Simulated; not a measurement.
Program: an electronic-structure code.

input.yaml

```yaml
crystal:
  periodic: [false, false, false]
  atoms:
    - { symbol: O, position_ang: [-1.275234, -0.21467, -1.104366] }
    - { symbol: C, position_ang: [-0.092151, 0.467086, -0.540013] }
    - { symbol: Si, position_ang: [0.516361, -0.505824, 0.970993] }
    - { symbol: H, position_ang: [-1.506598, 0.394386, -1.900969] }
    - { symbol: H, position_ang: [-0.330715, 1.511609, -0.238445] }
    - { symbol: H, position_ang: [0.728274, 0.543065, -1.288295] }
    - { symbol: H, position_ang: [-0.506925, -0.545876, 1.988534] }
    - { symbol: H, position_ang: [1.684469, 0.156712, 1.503496] }
    - { symbol: H, position_ang: [0.870919, -1.852889, 0.591865] }
basis:
  gaussian: { orbitals: STO-3G }
hamiltonian:
  xc: b3lyp
md:
  timestep: 0.5
  n_steps: 25
  ensemble: nvt_langevin
  initial_velocities: maxwell_boltzmann
  seed: 894792
scf:
  lower_state_search: "off"
```

Run as:

```bash
$ dft run input.yaml --threads 1 --pin off --max-ram 2048MiB --backend cpu --events-out ev --progress --plain --runs-dir out
```

**Question.** What does the program answer?

**Answer.** The program refused the input.

```
Error: invalid value for `md.temperature`: is required — the nvt_* ensembles, npt_langevin and the maxwell_boltzmann velocity draw need a target temperature in K
```

Cost: the B3LYP/STO-3G dynamics run behind this (9 atoms in its input) lasted 0.02 s of wall time on one thread of Arm Neoverse V1. The host was shared with other jobs. The program was a development build.
